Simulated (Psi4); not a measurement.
# M06-2X/6-31G(d) (spherical functions, sweep point 3) run of SiH2F2 (SiF2H2)

What is the vertical ionisation energy of SiH2F2 (SiF2H2) at M06-2X/6-31G* (spherical functions, sweep point 3)? 

The calculation is run with Psi4 1.11.

4 further runs of the same task are left out: 4 set aside as unsound or not needed.

### Step 1. The system as given

SiH2F2: 5 atoms, total charge 0, spin state singlet. SMILES: `[H][Si]([H])(F)F`. The coordinates come from a GFN2-xTB relaxation.

Bond lengths: Si1–F2 1.594 Å, Si1–F3 1.594 Å, Si1–H4 1.442 Å, Si1–H5 1.443 Å. Angles: F2–Si1–F3 103.0°, F2–Si1–H4 107.9°, F2–Si1–H5 107.9°, F3–Si1–H4 107.9°, F3–Si1–H5 108.0°, H4–Si1–H5 120.8°.

### Step 2. A single-point energy at M06-2X/6-31G(d) (spherical functions, sweep point 3)

Input file job.dat:

```
memory 1.6 GB

molecule {
  Si    -0.091360     0.000560    -0.064290
  F      0.009240    -0.018840     1.526500
  F      1.436020     0.010630    -0.519740
  H     -0.680140     1.257800    -0.455540
  H     -0.673740    -1.250150    -0.486920
  units angstrom
  symmetry c1
}

set puream true
set scf_type pk
set dft_radial_points 35
set dft_spherical_points 110

energy_value, wavefunction = energy("m06-2x/6-31G*", return_wfn=True)
```

The run is started by

```console
$ psi4 job.dat job.out -n 1
```

job.out:

```text
[...]
  Running in c1 symmetry.
[...]
  Nuclear repulsion =  119.076698466433129
[...]
  Multiplicity = 1
[...]
  Nalpha       = 17
  Nbeta        = 17
[...]
    Number of basis functions: 50
[...]
   @RKS iter   1:  -490.30906980357912   -5.53986e-01   7.81978e-03 ADIIS/DIIS
[...]
   @RKS iter   7:  -490.35941825063856   -2.12731e-09   1.40045e-07 DIIS
[...]
    Orbital Energies [Eh]
    ---------------------
    Doubly Occupied:
       1A    -67.097187     2A    -25.238689     3A    -25.238489
       4A     -5.613966     5A     -3.931531     6A     -3.930346
       7A     -3.928521     8A     -1.333931     9A     -1.312808
      10A     -0.663861    11A     -0.572801    12A     -0.560268
      13A     -0.557990    14A     -0.513534    15A     -0.497637
      16A     -0.487265    17A     -0.417518
[...]
  @RKS Final Energy:  -490.35941825063856
   => Energetics <=
    Nuclear Repulsion Energy =            119.0766984664331289
    One-Electron Energy =                -918.4537596947382099
    Two-Electron Energy =                 329.3376925222985392
    DFT Exchange-Correlation Energy =     -20.3200495446319351
    Empirical Dispersion Energy =           0.0000000000000000
    VV10 Nonlocal Energy =                  0.0000000000000000
    Total Energy =                       -490.3594182506385550
[...]
 Multipole Moments:
 ------------------------------------------------------------------------------------
     Multipole            Electronic (a.u.)      Nuclear  (a.u.)        Total (a.u.)
 ------------------------------------------------------------------------------------
 L = 1.  Multiply by 2.5417464519 to convert [e a0] to [Debye]
 Dipole X            :          1.9881075           -2.6380780           -0.6499704
 Dipole Y            :         -0.0112238            0.0149484            0.0037245
 Dipole Z            :          1.3821436           -1.8370770           -0.4549334
 Magnitude           :                                                    0.7933725
[...]
```

It took 1.3 s on 1 thread of AMD EPYC 9R45 (Zen 5), shared host; peak memory 0.27 GiB.

### Step 3. The doublet cation at the same level

Input file input.dat:

```
memory 1600 MB

molecule {
  1 2
  Si    -0.091360     0.000560    -0.064290
  F      0.009240    -0.018840     1.526500
  F      1.436020     0.010630    -0.519740
  H     -0.680140     1.257800    -0.455540
  H     -0.673740    -1.250150    -0.486920
  symmetry c1
}

set {
  basis 6-31G*
  reference uks
  puream true
  scf_type pk
  dft_radial_points 35
  dft_spherical_points 110
  maxiter 150
}

e_tot, wfn = energy('m06-2x', return_wfn=True)
```

The run is started by

```console
$ psi4 -n 1 input.dat output.dat
```

output.dat:

```text
[...]
  Running in c1 symmetry.
[...]
  Nuclear repulsion =  119.076698466433129
[...]
  Multiplicity = 2
[...]
  Nalpha       = 17
  Nbeta        = 16
[...]
    Number of basis functions: 50
[...]
   @UKS iter   1:  -489.81563284357452   -6.05495e-02   7.47232e-03 DIIS/ADIIS
[...]
   @UKS iter   9:  -489.87886225838054   -5.33663e-09   3.19426e-07 DIIS
[...]
   @S^2 Observed:                7.626956885E-01
[...]
    Orbital Energies [Eh]
    ---------------------
    Alpha Occupied:
       1A    -67.416077     2A    -25.533706     3A    -25.533521
       4A     -5.932434     5A     -4.250643     6A     -4.248359
       7A     -4.247825     8A     -1.619147     9A     -1.597970
      10A     -0.969331    11A     -0.862006    12A     -0.850982
      13A     -0.849217    14A     -0.802966    15A     -0.790449
      16A     -0.774438    17A     -0.759094
    Alpha Virtual:
      18A     -0.202676    19A     -0.188439    20A     -0.125625
      21A     -0.069273    22A     -0.044283    23A     -0.005296
      24A      0.093375    25A      0.112041    26A      0.312342
[...]
  @UKS Final Energy:  -489.87886225838054
   => Energetics <=
    Nuclear Repulsion Energy =            119.0766984664331289
    One-Electron Energy =                -908.3727700665697284
    Two-Electron Energy =                 319.5391825600981406
    DFT Exchange-Correlation Energy =     -20.1219732183420099
    Empirical Dispersion Energy =           0.0000000000000000
    VV10 Nonlocal Energy =                  0.0000000000000000
    Total Energy =                       -489.8788622583805363
[...]
 Multipole Moments:
 ------------------------------------------------------------------------------------
     Multipole            Electronic (a.u.)      Nuclear  (a.u.)        Total (a.u.)
 ------------------------------------------------------------------------------------
 L = 1.  Multiply by 2.5417464519 to convert [e a0] to [Debye]
 Dipole X            :          0.9433945           -2.6380780           -1.6946835
 Dipole Y            :         -0.0059042            0.0149484            0.0090442
 Dipole Z            :          0.6565693           -1.8370770           -1.1805077
 Magnitude           :                                                    2.0653408
[...]
```

Run time: 1.6 s. Hardware: 1 thread of AMD EPYC 9R45 (Zen 5), shared host; peak memory 0.27 GiB.

### Step 4. Results

At M06-2X/6-31G* (spherical functions, sweep point 3):

| quantity | value |
| --- | --- |
| singlet SiH2F2: total energy | -490.35942 Eh |
| singlet SiH2F2: dipole moment | 2.02 D |
| singlet SiH2F2: HOMO energy | -11.36 eV |
| singlet SiH2F2: LUMO energy | 1.49 eV |
| singlet SiH2F2: HOMO–LUMO gap | 12.85 eV |
| doublet cation: total energy | -489.87886 Eh |
| doublet cation: HOMO energy (highest over α and β) | -20.30 eV |
| doublet cation: LUMO energy (lowest over α and β) | -14.79 eV |
| doublet cation: ⟨S²⟩ | 0.763 |
| vertical ionisation energy (to the doublet cation) | 13.077 eV |

**Reading.** Removing an electron at fixed nuclei costs 13.08 eV (1262 kJ/mol). −ε(HOMO) before ionisation, 11.36 eV, is 1.72 eV below this ionisation energy.
